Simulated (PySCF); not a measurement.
# H2O: NMR shifts at several levels of theory, part 2 of 2

PySCF 2.14.0. Atoms count from 0. The steps go on from the part before.

### Step 8. NMR shieldings: LC-wPBE/pcSseg-3

The job: settings as JSON, then the geometry in Å.

```
{"job": {"kind": "nmr", "xc": "LC-wPBE", "basis": "pcSseg-3", "pop": false}, "charge": 0, "multiplicity": 1}
O      0.004291     0.378521    -0.002555
H     -0.768585    -0.189524    -0.011120
H      0.775774    -0.191535     0.001121
```

Level: GIAO LC-wPBE/pcSseg-3 NMR shielding, non-relativistic, gas phase.

The log of the run:

```text
coarse grid: 2328 points
cycle   1  E = -76.3681069014  dE = -8.621e-02  |g| = 6.230e-01  |ddm| = 7.542e-01
cycle   2  E = -76.3687530608  dE = -6.462e-04  |g| = 6.650e-01  |ddm| = 3.828e-01
cycle   3  E = -76.4360096438  dE = -6.726e-02  |g| = 3.125e-02  |ddm| = 1.782e-01
cycle   4  E = -76.4361362881  dE = -1.266e-04  |g| = 6.099e-03  |ddm| = 1.205e-02
cycle   5  E = -76.4361475164  dE = -1.123e-05  |g| = 9.762e-04  |ddm| = 4.943e-03
cycle   6  E = -76.4361479947  dE = -4.783e-07  |g| = 1.259e-04  |ddm| = 1.203e-03
final grid: 21952 points
cycle   7  E = -76.4312564402  dE = -1.022e-04  |g| = 3.007e-03  |ddm| = 5.917e-02
cycle   8  E = -76.4312568688  dE = -4.286e-07  |g| = 7.905e-04  |ddm| = 5.411e-03
cycle   9  E = -76.4312570275  dE = -1.587e-07  |g| = 6.929e-04  |ddm| = 7.258e-04
cycle  10  E = -76.4312570348  dE = -7.254e-09  |g| = 4.589e-05  |ddm| = 2.063e-04
cycle  11  E = -76.4312570357  dE = -9.218e-10  |g| = 1.024e-05  |ddm| = 5.693e-05
converged SCF energy = -76.4312570357

GIAO shielding tensors (ppm)
atom      isotropic    diamagn.    paramagn.     s11        s22        s33       span
  0 O      332.240     385.900     -53.660    304.671    322.426    369.622     64.951
  1 H       30.606      30.266       0.340     23.244     24.525     44.050     20.806
  2 H       30.605      30.261       0.344     23.243     24.524     44.047     20.805
```

It took 2.4 s on 1 thread, shared host.

This run: σ O0 332.2, H1 30.61 ppm (means over like atoms).

### Step 9. Shielding tensors: HSE06/pcSseg-3

The job: settings as JSON, then the geometry in Å.

```
{"job": {"kind": "nmr", "xc": "HSE06", "basis": "pcSseg-3", "pop": false}, "charge": 0, "multiplicity": 1}
O      0.004291     0.378521    -0.002555
H     -0.768585    -0.189524    -0.011120
H      0.775774    -0.191535     0.001121
```

Method: GIAO HSE06/pcSseg-3 NMR shielding, non-relativistic, gas phase.

The log of the run:

```text
coarse grid: 2328 points
cycle   1  E = -76.3147068184  dE =  8.684e-03  |g| = 6.911e-01  |ddm| = 7.442e-01
cycle   2  E = -76.1529687441  dE =  1.617e-01  |g| = 1.162e+00  |ddm| = 5.767e-01
cycle   3  E = -76.3986744372  dE = -2.457e-01  |g| = 3.636e-02  |ddm| = 3.798e-01
cycle   4  E = -76.3989260818  dE = -2.516e-04  |g| = 7.603e-03  |ddm| = 1.750e-02
cycle   5  E = -76.3989336807  dE = -7.599e-06  |g| = 1.101e-03  |ddm| = 2.130e-03
final grid: 21952 points
cycle   6  E = -76.3945173821  dE = -1.048e-04  |g| = 2.302e-03  |ddm| = 6.965e-02
cycle   7  E = -76.3945175878  dE = -2.057e-07  |g| = 7.143e-04  |ddm| = 1.834e-03
cycle   8  E = -76.3945175808  dE =  6.995e-09  |g| = 7.869e-04  |ddm| = 4.271e-04
cycle   9  E = -76.3945176646  dE = -8.377e-08  |g| = 7.133e-05  |ddm| = 2.437e-04
cycle  10  E = -76.3945176653  dE = -7.666e-10  |g| = 4.591e-06  |ddm| = 2.045e-05
converged SCF energy = -76.3945176653

GIAO shielding tensors (ppm)
atom      isotropic    diamagn.    paramagn.     s11        s22        s33       span
  0 O      327.430     388.075     -60.645    298.972    319.427    363.892     64.919
  1 H       30.680      30.013       0.667     23.377     24.698     43.966     20.589
  2 H       30.679      30.009       0.670     23.376     24.697     43.963     20.587
```

It took 2.7 s on 1 thread, shared host.

This run: σ O0 327.4, H1 30.68 ppm (means over like atoms).

### Step 10. Shielding tensors: revPBE/pcSseg-3

The job: settings as JSON, then the geometry in Å.

```
{"job": {"kind": "nmr", "xc": "revPBE", "basis": "pcSseg-3", "pop": false}, "charge": 0, "multiplicity": 1}
O      0.004291     0.378521    -0.002555
H     -0.768585    -0.189524    -0.011120
H      0.775774    -0.191535     0.001121
```

Method: GIAO revPBE/pcSseg-3 NMR shielding, non-relativistic, gas phase.

The log of the run:

```text
coarse grid: 2328 points
cycle   1  E = -76.3447586659  dE =  5.584e-02  |g| = 7.753e-01  |ddm| = 7.522e-01
cycle   2  E = -75.8886997593  dE =  4.561e-01  |g| = 1.695e+00  |ddm| = 8.202e-01
cycle   3  E = -76.4508664250  dE = -5.622e-01  |g| = 5.856e-02  |ddm| = 6.514e-01
cycle   4  E = -76.4516183063  dE = -7.519e-04  |g| = 1.228e-02  |ddm| = 4.761e-02
cycle   5  E = -76.4516409602  dE = -2.265e-05  |g| = 2.573e-03  |ddm| = 5.166e-03
cycle   6  E = -76.4516422089  dE = -1.249e-06  |g| = 1.090e-04  |ddm| = 1.527e-03
final grid: 21952 points
cycle   7  E = -76.4481437187  dE = -1.552e-04  |g| = 4.451e-03  |ddm| = 9.832e-02
cycle   8  E = -76.4481389613  dE =  4.757e-06  |g| = 6.483e-03  |ddm| = 3.422e-03
cycle   9  E = -76.4481456283  dE = -6.667e-06  |g| = 1.281e-03  |ddm| = 2.236e-03
cycle  10  E = -76.4481459089  dE = -2.806e-07  |g| = 7.800e-05  |ddm| = 3.990e-04
cycle  11  E = -76.4481459096  dE = -7.426e-10  |g| = 1.240e-05  |ddm| = 2.147e-05
converged SCF energy = -76.4481459096

GIAO shielding tensors (ppm)
atom      isotropic    diamagn.    paramagn.     s11        s22        s33       span
  0 O      325.586     389.106     -63.520    295.401    320.470    360.889     65.487
  1 H       31.090      30.450       0.641     23.954     25.359     43.959     20.005
  2 H       31.089      30.444       0.645     23.953     25.359     43.957     20.004
```

Wall time 2 s (1 thread, shared host).

Key values: σ O0 325.6, H1 31.09 ppm (means over like atoms).

### Step 11. Nuclear shieldings: OLYP/pcSseg-3

The job: settings as JSON, then the geometry in Å.

```
{"job": {"kind": "nmr", "xc": "OLYP", "basis": "pcSseg-3", "pop": false}, "charge": 0, "multiplicity": 1}
O      0.004291     0.378521    -0.002555
H     -0.768585    -0.189524    -0.011120
H      0.775774    -0.191535     0.001121
```

Level: GIAO OLYP/pcSseg-3 NMR shielding, non-relativistic, gas phase.

The log of the run:

```text
coarse grid: 2328 points
cycle   1  E = -76.3414396305  dE =  5.421e-02  |g| = 7.767e-01  |ddm| = 7.641e-01
cycle   2  E = -75.8229328964  dE =  5.185e-01  |g| = 1.755e+00  |ddm| = 9.424e-01
cycle   3  E = -76.4500204757  dE = -6.271e-01  |g| = 5.459e-02  |ddm| = 7.567e-01
cycle   4  E = -76.4506548315  dE = -6.344e-04  |g| = 1.289e-02  |ddm| = 8.624e-02
cycle   5  E = -76.4506815855  dE = -2.675e-05  |g| = 2.834e-03  |ddm| = 9.962e-03
cycle   6  E = -76.4506829762  dE = -1.391e-06  |g| = 2.676e-04  |ddm| = 1.192e-03
final grid: 21952 points
cycle   7  E = -76.4500808490  dE = -1.566e-04  |g| = 7.476e-03  |ddm| = 1.132e-01
cycle   8  E = -76.4500576358  dE =  2.321e-05  |g| = 1.351e-02  |ddm| = 6.558e-03
cycle   9  E = -76.4500888271  dE = -3.119e-05  |g| = 8.685e-04  |ddm| = 4.568e-03
cycle  10  E = -76.4500889633  dE = -1.362e-07  |g| = 5.474e-05  |ddm| = 3.570e-04
cycle  11  E = -76.4500889639  dE = -5.514e-10  |g| = 4.393e-06  |ddm| = 2.423e-05
converged SCF energy = -76.4500889639

GIAO shielding tensors (ppm)
atom      isotropic    diamagn.    paramagn.     s11        s22        s33       span
  0 O      326.222     387.966     -61.743    296.083    321.901    360.684     64.601
  1 H       30.995      30.320       0.675     23.838     25.240     43.908     20.069
  2 H       30.994      30.315       0.679     23.838     25.240     43.906     20.068
```

It took 2 s on 1 thread, shared host.

This run: σ O0 326.2, H1 30.99 ppm (means over like atoms).

### Step 12. Nuclear shieldings: HCTH407/pcSseg-3

The job: settings as JSON, then the geometry in Å.

```
{"job": {"kind": "nmr", "xc": "HCTH407", "basis": "pcSseg-3", "pop": false}, "charge": 0, "multiplicity": 1}
O      0.004291     0.378521    -0.002555
H     -0.768585    -0.189524    -0.011120
H      0.775774    -0.191535     0.001121
```

With the program's defaults for keys left out, this is: GIAO HCTH407/pcSseg-3 NMR shielding, non-relativistic, gas phase.

The log of the run:

```text
coarse grid: 2328 points
cycle   1  E = -76.3463135180  dE =  5.937e-02  |g| = 8.107e-01  |ddm| = 7.688e-01
cycle   2  E = -75.8530319631  dE =  4.933e-01  |g| = 1.747e+00  |ddm| = 9.308e-01
cycle   3  E = -76.4634877003  dE = -6.105e-01  |g| = 5.865e-02  |ddm| = 6.975e-01
cycle   4  E = -76.4643111786  dE = -8.235e-04  |g| = 1.330e-02  |ddm| = 5.412e-02
cycle   5  E = -76.4643379322  dE = -2.675e-05  |g| = 3.125e-03  |ddm| = 1.494e-02
cycle   6  E = -76.4643396332  dE = -1.701e-06  |g| = 3.730e-04  |ddm| = 4.118e-03
final grid: 21952 points
cycle   7  E = -76.4637239630  dE = -1.770e-04  |g| = 2.909e-03  |ddm| = 1.204e-01
cycle   8  E = -76.4637242910  dE = -3.280e-07  |g| = 1.084e-03  |ddm| = 2.220e-03
cycle   9  E = -76.4637240661  dE =  2.249e-07  |g| = 1.577e-03  |ddm| = 9.318e-04
cycle  10  E = -76.4637244915  dE = -4.254e-07  |g| = 6.259e-05  |ddm| = 5.623e-04
cycle  11  E = -76.4637244920  dE = -4.645e-10  |g| = 6.279e-06  |ddm| = 3.027e-05
converged SCF energy = -76.4637244920

GIAO shielding tensors (ppm)
atom      isotropic    diamagn.    paramagn.     s11        s22        s33       span
  0 O      325.939     383.900     -57.960    296.028    320.387    361.404     65.376
  1 H       30.863      30.043       0.821     23.681     25.073     43.835     20.154
  2 H       30.862      30.040       0.822     23.680     25.073     43.833     20.153
```

Wall time 2 s (1 thread, shared host).

This run: σ O0 325.9, H1 30.86 ppm (means over like atoms).

### Step 13. Shielding tensors: wB97X/pcSseg-3

The job: settings as JSON, then the geometry in Å.

```
{"job": {"kind": "nmr", "xc": "wB97X", "basis": "pcSseg-3", "pop": false}, "charge": 0, "multiplicity": 1}
O      0.004291     0.378521    -0.002555
H     -0.768585    -0.189524    -0.011120
H      0.775774    -0.191535     0.001121
```

Method: GIAO wB97X/pcSseg-3 NMR shielding, non-relativistic, gas phase.

The log of the run:

```text
coarse grid: 2328 points
cycle   1  E = -76.3853332817  dE = -7.761e-02  |g| = 6.190e-01  |ddm| = 7.473e-01
cycle   2  E = -76.3835741495  dE =  1.759e-03  |g| = 6.708e-01  |ddm| = 3.600e-01
cycle   3  E = -76.4533400386  dE = -6.977e-02  |g| = 2.928e-02  |ddm| = 1.727e-01
cycle   4  E = -76.4534656257  dE = -1.256e-04  |g| = 6.671e-03  |ddm| = 1.635e-02
cycle   5  E = -76.4534770455  dE = -1.142e-05  |g| = 1.074e-03  |ddm| = 7.396e-03
cycle   6  E = -76.4534775287  dE = -4.833e-07  |g| = 1.391e-04  |ddm| = 1.495e-03
final grid: 21952 points
cycle   7  E = -76.4495590777  dE = -8.091e-05  |g| = 4.601e-03  |ddm| = 5.733e-02
cycle   8  E = -76.4495592036  dE = -1.259e-07  |g| = 4.416e-03  |ddm| = 5.302e-03
cycle   9  E = -76.4495620526  dE = -2.849e-06  |g| = 3.086e-04  |ddm| = 1.238e-03
cycle  10  E = -76.4495620766  dE = -2.396e-08  |g| = 4.775e-05  |ddm| = 3.403e-04
cycle  11  E = -76.4495620779  dE = -1.299e-09  |g| = 1.210e-05  |ddm| = 5.993e-05
cycle  12  E = -76.4495620780  dE = -1.063e-10  |g| = 1.526e-06  |ddm| = 1.822e-05
converged SCF energy = -76.4495620780

GIAO shielding tensors (ppm)
atom      isotropic    diamagn.    paramagn.     s11        s22        s33       span
  0 O      329.700     390.911     -61.212    301.670    320.868    366.562     64.892
  1 H       30.664      29.424       1.240     23.340     24.639     44.013     20.673
  2 H       30.663      29.419       1.243     23.339     24.639     44.011     20.672
```

It took 2.2 s on 1 thread, shared host.

In short: σ O0 329.7, H1 30.66 ppm (means over like atoms).

### Step 14. Comparing the runs: NMR shifts

Isotropic shieldings (ppm), means over like atoms, with basis size and wall time:

```csv
run,H1,O0,functions,time
mPW1PW91/pcSseg-3,30.70,327.0,138,1.8 s
WP04/pcSseg-3,30.77,316.3,138,1.5 s
B97-2/pcSseg-3,30.78,326.0,138,1.5 s
BHandHLYP/pcSseg-3,30.46,326.5,138,1.5 s
CAM-B3LYP/pcSseg-3,30.56,329.1,138,1.9 s
wB97X-D/pcSseg-3,30.69,327.5,138,1.9 s
LC-wPBE/pcSseg-3,30.61,332.2,138,2.4 s
HSE06/pcSseg-3,30.68,327.4,138,2.7 s
revPBE/pcSseg-3,31.09,325.6,138,2 s
OLYP/pcSseg-3,30.99,326.2,138,2 s
HCTH407/pcSseg-3,30.86,325.9,138,2 s
wB97X/pcSseg-3,30.66,329.7,138,2.2 s
```

### Step 15. What came out

The summary covers parts 1 to 2.

| quantity | value |
| --- | --- |
| shieldings of H, O (mPW1PW91/pcSseg-3, a mean where the table joins atoms) | H1 30.7, O0 327.0 ppm |
| range of the shielding of O0 | 316.3 to 332.2 ppm |

**Reading.** Single values in the summary come from the first run of each kind that ended normally (mPW1PW91/pcSseg-3), which need not be the best level. At mPW1PW91/pcSseg-3: Shielding is most anisotropic at O0 (span 65 ppm, paramagnetic term -63 ppm). In ppm, O0 moves most: its shielding spreads over 15.9 ppm, from 316.3 (WP04/pcSseg-3) to 332.2 (LC-wPBE/pcSseg-3).
